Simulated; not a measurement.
Consider the substitution at a C–C bond: ethylmethylamine + `CC(F)S` → `CSC(C)F` + dimethylamine.

Calculated with an electronic-structure code (gas phase, PBE0-D4/def2-TZVP geometries, no zero-point term in ΔE). CBS: MP2 limit from def2 TZ/QZ plus the TZ coupled-cluster correction, frozen cores. DFT in def2-TZVPP. Each species was taken in one conformer, which may not be the lowest.

`CCNC`:

```xyz
13

C     0.929    0.672   -1.467
C    -0.038   -0.142   -0.635
N     0.182    0.068    0.780
C    -0.759   -0.643    1.614
H     1.960    0.422   -1.210
H     0.780    0.487   -2.533
H     0.789    1.744   -1.295
H     0.105   -1.209   -0.840
H    -1.077    0.090   -0.936
H     0.142    1.060    0.982
H    -0.582   -0.402    2.664
H    -1.817   -0.427    1.383
H    -0.613   -1.720    1.493
```

`CC(F)S`:

```xyz
9

C    -0.646    0.497   -0.458
C     0.542    0.168    0.408
F     0.162    0.264    1.735
S     1.286   -1.435    0.065
H    -0.362    0.493   -1.510
H    -1.441   -0.236   -0.304
H    -1.030    1.485   -0.195
H     1.356    0.883    0.257
H     0.131   -2.119    0.002
```

`CSC(C)F`:

Z-matrix (Å, degrees):
```
C
S 1 1.799
H 1 1.090 2 106.1
H 1 1.090 2 110.6 3 117.5
H 1 1.090 2 112.3 3 -118.6
C 2 1.795 1 101.6 3 -169.6
F 6 1.389 2 110.8 1 69.6
C 6 1.507 2 115.8 1 -54.0
H 6 1.095 2 103.7 1 -175.9
H 8 1.091 6 110.9 2 63.1
H 8 1.092 6 109.5 2 -177.6
H 8 1.090 6 110.2 2 -57.7
```

`CNC`:

Cartesian coordinates in Å:
```
C -0.195 1.163 0.265
N 0.388 0.144 -0.577
C 0.229 -1.186 -0.037
H -0.100 2.141 -0.212
H 0.348 1.205 1.214
H -1.260 0.995 0.502
H -0.019 0.189 -1.502
H 0.794 -1.270 0.896
H 0.633 -1.923 -0.734
H -0.817 -1.458 0.187
```

```json
{"level": "r2SCAN-D4", "ΔE (kcal/mol)": "2.3", "difference from CCSD(T)/CBS": "-0.5"}
{"level": "ωB97X-V", "ΔE (kcal/mol)": "2.5", "difference from CCSD(T)/CBS": "-0.3"}
{"level": "ωB97M-V", "ΔE (kcal/mol)": "2.6", "difference from CCSD(T)/CBS": "-0.2"}
{"level": "B2PLYP", "ΔE (kcal/mol)": "2.8", "difference from CCSD(T)/CBS": "0.0"}
{"level": "PBE", "ΔE (kcal/mol)": "2.3", "difference from CCSD(T)/CBS": "-0.5"}
{"level": "PBE0", "ΔE (kcal/mol)": "2.8", "difference from CCSD(T)/CBS": "0.0"}
{"level": "MP2/def2-TZVPP", "ΔE (kcal/mol)": "2.8", "difference from CCSD(T)/CBS": "0.0"}
{"level": "CCSD/def2-TZVPP", "ΔE (kcal/mol)": "3.6", "difference from CCSD(T)/CBS": "0.8"}
{"level": "SCS-MP2/def2-QZVPP", "ΔE (kcal/mol)": "2.6", "difference from CCSD(T)/CBS": "-0.2"}
{"level": "CCSD/CBS(def2)", "ΔE (kcal/mol)": "3.1", "difference from CCSD(T)/CBS": "0.3"}
{"level": "CCSD(T)/CBS", "ΔE (kcal/mol)": "2.8", "difference from CCSD(T)/CBS": "0"}
```

Largest T1 diagnostic among the species: 0.011.

CCSD(T)/CBS has its own doubt, a few kJ/mol and more with outer-core shells, so smaller differences from it don't rank the levels.

Wall times of runs on species here (9 to 13 atoms): PBE0-D4/def2-TZVPP single point (4 runs), 1.8 to 7 s each; wB97X-V/def2-TZVPP single point (4 runs), 4.9 to 14 s each; B97M-V/def2-TZVPP single point (3 runs), 5.5 to 17 s each; PBE0-D4/def2-TZVP relaxation (4 runs), 12 to 48 s each; MP2/def2-QZVPP single point (4 runs), 12 to 46 s each; CCSD(T)/def2-TZVPP single point (4 runs), 26 s to 2.6 min each. They ran on 2 to 4 threads of Arm Neoverse V2 or Intel Xeon at 2.5 GHz (where recorded). Some hosts were shared, so the times are rough. The program was a development build.
